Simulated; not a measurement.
## Nudged elastic band run: AlH7NP

The input (input.yaml):

```yaml
crystal:
  periodic: [false, false, false]
  atoms:
    - { symbol: Al, position_ang: [-0.437441, 0.100381, -1.231322] }
    - { symbol: "N", position_ang: [0.489813, 1.570472, -0.853365] }
    - { symbol: H, position_ang: [0.341762, -1.123191, -1.862977] }
    - { symbol: H, position_ang: [-1.998957, 0.126049, -0.97672] }
    - { symbol: H, position_ang: [0.514146, -0.090206, 1.559203] }
    - { symbol: P, position_ang: [0.106549, -1.327359, 2.15092] }
    - { symbol: H, position_ang: [0.100301, 2.42561, -0.466173] }
    - { symbol: H, position_ang: [1.490907, 1.681572, -0.989184] }
    - { symbol: H, position_ang: [0.607619, -2.11138, 1.063931] }
    - { symbol: H, position_ang: [-1.2146, -1.251848, 1.605788] }
basis:
  gaussian: { orbitals: def2-SVP }
hamiltonian:
  xc: b3lyp
  dispersion: d4
neb:
  order_check: false
  images: 5
  f_tol: 0.03
  max_iterations: 60
  final_atoms:
    - { symbol: Al, position_ang: [-0.50795408, -0.32722536, -0.5758165] }
    - { symbol: "N", position_ang: [0.54788022, 1.44593847, -0.29405349] }
    - { symbol: H, position_ang: [0.21585758, -0.84445877, -1.90374661] }
    - { symbol: H, position_ang: [-1.9855617, 0.27492487, -0.67120865] }
    - { symbol: H, position_ang: [0.28447582, 1.8881175, 0.59159969] }
    - { symbol: P, position_ang: [0.0514129, -1.35014309, 1.5029555] }
    - { symbol: H, position_ang: [0.37539593, 2.1251991, -1.04066308] }
    - { symbol: H, position_ang: [1.55839858, 1.28398998, -0.25672383] }
    - { symbol: H, position_ang: [0.67530202, -2.51313756, 0.95478493] }
    - { symbol: H, position_ang: [-1.21510826, -1.98310515, 1.69297304] }
  initial_path:
    images:
      - { positions_ang: [[-0.437441, 0.100381, -1.231322], [0.489813, 1.570472, -0.853365], [0.341762, -1.123191, -1.862977], [-1.998957, 0.126049, -0.97672], [0.514146, -0.090206, 1.559203], [0.106549, -1.327359, 2.15092], [0.100301, 2.42561, -0.466173], [1.490907, 1.681572, -0.989184], [0.607619, -2.11138, 1.063931], [-1.2146, -1.251848, 1.605788]] }
      - { positions_ang: [[-0.56313918, -0.00515212, -1.13349601], [0.56116988, 1.48930333, -0.69345339], [0.1384933, -1.16684356, -1.89023183], [-2.0951387, 0.15866882, -1.0108809], [0.46798406, 0.06513027, 1.211644], [-0.05916232, -1.17363618, 1.97108475], [0.22336302, 2.35964592, -0.30126233], [1.55820145, 1.55725896, -0.85670052], [0.72578752, -1.75722889, 1.3289916], [-0.95746002, -1.52704655, 1.37440563]] }
      - { positions_ang: [[-0.68883736, -0.11068525, -1.03567003], [0.63252675, 1.40813466, -0.53354177], [-0.0647754, -1.21049611, -1.91748665], [-2.19132041, 0.19128864, -1.04504181], [0.42182211, 0.22046654, 0.864085], [-0.22487365, -1.01991336, 1.7912495], [0.34642505, 2.29368184, -0.13635166], [1.6254959, 1.43294593, -0.72421703], [0.84395604, -1.40307779, 1.59405219], [-0.70032003, -1.8022451, 1.14302326]] }
      - { positions_ang: [[-0.81453555, -0.21621837, -0.93784404], [0.70388363, 1.32696599, -0.37363016], [-0.26804409, -1.25414867, -1.94474148], [-2.28750211, 0.22390846, -1.07920271], [0.37566017, 0.37580281, 0.516526], [-0.39058497, -0.86619054, 1.61141425], [0.46948707, 2.22771776, 0.02855901], [1.69279035, 1.30863289, -0.59173355], [0.96212457, -1.04892668, 1.85911279], [-0.44318005, -2.07744365, 0.91164089]] }
      - { positions_ang: [[-0.71234172, -0.2532207, -0.8171682], [0.65188249, 1.36662349, -0.3471046], [-0.10674353, -1.11758537, -1.93107652], [-2.18685531, 0.24091393, -0.94320469], [0.34526539, 0.87990771, 0.54155056], [-0.24325235, -1.02750806, 1.57526134], [0.43812335, 2.19354488, -0.32784835], [1.64799309, 1.30041859, -0.48006364], [0.86651705, -1.53699698, 1.55767017], [-0.70048945, -2.04599749, 1.17208494]] }
      - { positions_ang: [[-0.6101479, -0.29022303, -0.69649235], [0.59988135, 1.40628098, -0.32057905], [0.05455702, -0.98102207, -1.91741156], [-2.08620851, 0.2579194, -0.80720667], [0.3148706, 1.3840126, 0.56657512], [-0.09591973, -1.18882557, 1.53910842], [0.40675964, 2.15937199, -0.68425572], [1.60319583, 1.29220429, -0.36839373], [0.77090954, -2.02506727, 1.25622755], [-0.95779886, -2.01455132, 1.43252899]] }
      - { positions_ang: [[-0.50795408, -0.32722536, -0.5758165], [0.54788022, 1.44593847, -0.29405349], [0.21585758, -0.84445877, -1.90374661], [-1.9855617, 0.27492487, -0.67120865], [0.28447582, 1.8881175, 0.59159969], [0.0514129, -1.35014309, 1.5029555], [0.37539593, 2.1251991, -1.04066308], [1.55839858, 1.28398998, -0.25672383], [0.67530202, -2.51313756, 0.95478493], [-1.21510826, -1.98310515, 1.69297304]] }
```

Launched with:

```bash
$ dft run input.yaml --threads 2 --pin off --max-ram 3072MiB --backend cpu --events-out ev --progress --plain --runs-dir out
```

Output, in part (warnings, iteration lines, the closing report on the highest movable image, with atoms numbered from 0):

```
NEB end point (image 0): max|allowed force component| = 2.868e-2 eV/Å (the criterion of neb.relax_end_points is 1.000e-2)
NEB end point (image 6): max|allowed force component| = 2.322e-2 eV/Å (the criterion of neb.relax_end_points is 1.000e-2)
NEB iter   1: max|band force component| = 1.374e1 eV/Å  barrier→ = 4.4466 eV  barrier← = 5.1545 eV  Δτ_max = 0.2000 Å  (165 SCF iters)
NEB iter   2: max|band force component| = 5.372e0 eV/Å  barrier→ = 1.3961 eV  barrier← = 2.1040 eV  Δτ_max = 0.2000 Å  (133 SCF iters)
NEB iter   3: max|band force component| = 2.410e0 eV/Å  barrier→ = 0.6608 eV  barrier← = 1.3687 eV  Δτ_max = 0.1999 Å  (132 SCF iters)
NEB iter   4: max|band force component| = 8.840e-1 eV/Å  barrier→ = 0.6684 eV  barrier← = 1.3763 eV  Δτ_max = 0.1558 Å  (128 SCF iters)
NEB iter   5: max|band force component| = 9.468e-1 eV/Å  barrier→ = 0.7365 eV  barrier← = 1.4444 eV  CI = image 3  Δτ_max = 0.2000 Å  (124 SCF iters)
NEB iter   6: max|band force component| = 6.999e-1 eV/Å  barrier→ = 0.8040 eV  barrier← = 1.5119 eV  CI = image 3  Δτ_max = 0.2000 Å  (118 SCF iters)
NEB iter   7: max|band force component| = 6.055e-1 eV/Å  barrier→ = 0.8751 eV  barrier← = 1.5830 eV  CI = image 3  Δτ_max = 0.2000 Å  (121 SCF iters)
NEB iter   8: max|band force component| = 6.447e-1 eV/Å  barrier→ = 0.8729 eV  barrier← = 1.5808 eV  CI = image 3  Δτ_max = 0.1967 Å  (119 SCF iters)
NEB iter   9: max|band force component| = 5.852e-1 eV/Å  barrier→ = 0.8534 eV  barrier← = 1.5613 eV  CI = image 3  Δτ_max = 0.1067 Å  (116 SCF iters)
NEB iter  10: max|band force component| = 3.036e-1 eV/Å  barrier→ = 0.8272 eV  barrier← = 1.5351 eV  CI = image 3  Δτ_max = 0.1144 Å  (115 SCF iters)
NEB iter  11: max|band force component| = 1.766e-1 eV/Å  barrier→ = 0.8177 eV  barrier← = 1.5256 eV  CI = image 3  Δτ_max = 0.1339 Å  (115 SCF iters)
NEB iter  12: max|band force component| = 1.152e-1 eV/Å  barrier→ = 0.8142 eV  barrier← = 1.5221 eV  CI = image 3  Δτ_max = 0.0467 Å  (114 SCF iters)
NEB iter  13: max|band force component| = 8.445e-2 eV/Å  barrier→ = 0.8114 eV  barrier← = 1.5193 eV  CI = image 3  Δτ_max = 0.0535 Å  (115 SCF iters)
NEB iter  14: max|band force component| = 5.870e-2 eV/Å  barrier→ = 0.8094 eV  barrier← = 1.5173 eV  CI = image 3  Δτ_max = 0.0529 Å  (113 SCF iters)
NEB iter  15: max|band force component| = 4.092e-2 eV/Å  barrier→ = 0.8082 eV  barrier← = 1.5160 eV  CI = image 3  Δτ_max = 0.0485 Å  (115 SCF iters)
NEB iter  16: max|band force component| = 3.201e-2 eV/Å  barrier→ = 0.8074 eV  barrier← = 1.5153 eV  CI = image 3  Δτ_max = 0.0430 Å  (114 SCF iters)
NEB iter  17: max|band force component| = 2.957e-2 eV/Å  barrier→ = 0.8069 eV  barrier← = 1.5147 eV  CI = image 3  Δτ_max = 0.0383 Å  (115 SCF iters)
NEB iter  18: max|band force component| = 4.421e-2 eV/Å  barrier→ = 0.8065 eV  barrier← = 1.5143 eV  CI = image 3  Δτ_max = 0.0682 Å  (23 SCF iters)
NEB iter  19: max|band force component| = 6.227e-2 eV/Å  barrier→ = 0.8061 eV  barrier← = 1.5140 eV  CI = image 3  Δτ_max = 0.0257 Å  (114 SCF iters)
NEB iter  20: max|band force component| = 5.256e-2 eV/Å  barrier→ = 0.8059 eV  barrier← = 1.5138 eV  CI = image 3  Δτ_max = 0.0243 Å  (113 SCF iters)
NEB iter  21: max|band force component| = 4.130e-2 eV/Å  barrier→ = 0.8057 eV  barrier← = 1.5136 eV  CI = image 3  Δτ_max = 0.0152 Å  (111 SCF iters)
NEB iter  22: max|band force component| = 2.798e-2 eV/Å  barrier→ = 0.8056 eV  barrier← = 1.5135 eV  CI = image 3  Δτ_max = 0.0000 Å  (226 SCF iters)
Total energy: -17484.55822809 eV, -642.5456634229 hartree
Atom 0 at    -0.418614    -0.242958    -0.892146 Å, force    -0.001929     0.001803     0.000463 eV/Å
Atom 1 at     0.511395     1.336063    -0.393850 Å, force     0.005465    -0.001340     0.001155 eV/Å
Atom 2 at     0.426044    -1.269341    -1.748423 Å, force     0.001204     0.000682    -0.000345 eV/Å
Atom 3 at    -1.983404    -0.038481    -1.001515 Å, force     0.000432    -0.001221    -0.000669 eV/Å
Atom 4 at     0.416605     0.488808     0.763689 Å, force     0.000632    -0.001680    -0.000238 eV/Å
Atom 5 at     0.080913    -0.854150     1.754988 Å, force    -0.002792     0.000159    -0.000837 eV/Å
Atom 6 at     0.037240     2.233378    -0.288210 Å, force    -0.003951    -0.001514     0.000505 eV/Å
Atom 7 at     1.480305     1.499488    -0.668956 Å, force     0.000225     0.001492    -0.001679 eV/Å
Atom 8 at     0.707869    -1.927218     1.053437 Å, force    -0.001190    -0.000156    -0.000927 eV/Å
Atom 9 at    -1.258253    -1.225488     1.421088 Å, force     0.001904     0.001774     0.002571 eV/Å
Dipole moment:     0.207825     0.454898    -0.152637 e Å
```

It converged. The band force fell under the threshold earlier too, but the program's further tests of the path sent the band on. Neighbouring images differ by up to 1.3 eV, so the band resolves the path poorly. A vibrational analysis at the climbing image gives one clearly imaginary mode, 1236i cm⁻¹: a first-order saddle point. The orbitals stay closed-shell, which can raise the energy where a bond breaks towards radicals; this wasn't checked here.

Final band (atoms are numbered from 1 in the order of the input):

| image | path coordinate (Å) | energy (eV) | H5–P6 (Å) | Al1–P6 (Å) | N2–H5 (Å) |
| --- | --- | --- | --- | --- | --- |
| 0 | 0.00 | 0.00 | 1.43 | 3.71 | 2.93 |
| 1 | 0.52 | 0.03 | 1.43 | 3.48 | 2.51 |
| 2 | 1.05 | 0.25 | 1.46 | 3.11 | 2.02 |
| 3 | 1.57 | 0.81 | 1.70 | 2.76 | 1.44 |
| 4 | 2.47 | -0.46 | 2.34 | 2.42 | 1.04 |
| 5 | 3.36 | -0.69 | 3.04 | 2.38 | 1.02 |
| 6 | 4.26 | -0.71 | 3.37 | 2.38 | 1.02 |

Run time: 2.5 min on 2 threads of Arm Neoverse V2 (shared host), peak memory 0.16 GiB.
